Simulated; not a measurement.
Input file:

```yaml
crystal:
  periodic: [false, false, false]
  atoms:
    - {symbol: N, position_ang: [0.000000, 0.000000, 0.000000]}
    - {symbol: H, position_ang: [0.000000, 0.000000, 1.946000]}
basis:
  gaussian: {orbitals: x2c-TZVPPall}
magnetization: {spin_polarized: false}
hamiltonian: {xc: hf}
output: {orbitals: {seedname: orbitals}}
```

```sh
$ dft run in.yaml --threads 1 --pin off --events-out ev --progress --plain --max-ram 2393MiB
```

The program prints:

```
241 factors; their error is unknown
mean field evaluation 1: about -1489.1098 eV, gradient 8.3e0 eV
mean field evaluation 2: about -1489.3984 eV, gradient 2.8e0 eV
mean field evaluation 4: about -1489.4503 eV, gradient 5.5e-1 eV
mean field evaluation 8: about -1489.4565 eV, gradient 2.3e-1 eV
mean field evaluation 16: about -1474.0331 eV, gradient 4.5e1 eV
mean field -1489.45656559 eV, -54.7365191954 hartree, gradient 5.4e-5 eV, S^2 0.000000; 0 other end points of the search recorded, 0 dependent functions left out
reference -1489.45656559 eV, -54.7365191954 hartree; 4, 4 occupied and 41, 41 virtual orbitals, 241 factors
Total energy: -1489.45656559 eV, -54.7365191954 hartree
Relativity: scalar
```

Ran on 1 thread of Arm Neoverse V1, shared host: 0.12 s wall, 0.13 GiB peak host memory.
